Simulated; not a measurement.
C3H6N2O can be A, `CN1CN=C1O`, or B, `CN=C(O)C=N`.

Calculated with an electronic-structure code (gas phase, PBE0-D4/def2-TZVP geometries, no zero-point term in ΔE). CBS: MP2 limit from def2 TZ/QZ plus the TZ coupled-cluster correction, frozen cores. DFT in def2-TZVPP. B3LYP here is the variant with VWN-RPA as its local correlation; programs differ in this. One conformer a species, not always the lowest.

Problem. Which is lower in electronic energy at CCSD(T)/CBS, and by how much? (An estimate is asked.)

Solution. The program gave: B, by 11.3 kcal/mol.

Problem. Give E(B) − E(A) in kcal/mol with B2PLYP, ωB97M-V, HF/def2-TZVPP, r2SCAN-D4, PBE-D4, B3LYP, CCSD(T)/def2-TZVPP. (An estimate is asked.)

Solution. The program gave: B2PLYP -12.3, ωB97M-V -9.6, HF/def2-TZVPP -11.6, r2SCAN-D4 -10.2, PBE-D4 -9.2, B3LYP -13.4, CCSD(T)/def2-TZVPP -11.3. None reverses the order clearly.

Largest T1 diagnostic: 0.013.

From PBE to PBE0 (25 % exact exchange), in def2-TZVPP and without D4, E(B) − E(A) moves by +2.4 kcal/mol.

Wall times of runs on species here (12 atoms): PBE-D4/def2-TZVPP single point (2 runs), 2.2 to 2.6 s each; CCSD(T)/def2-TZVPP single point (2 runs), 3.2 to 4.6 min each. They ran on 4 threads of AMD EPYC 7B13 or Arm Neoverse V1. The hosts were shared, and the program was a development build.
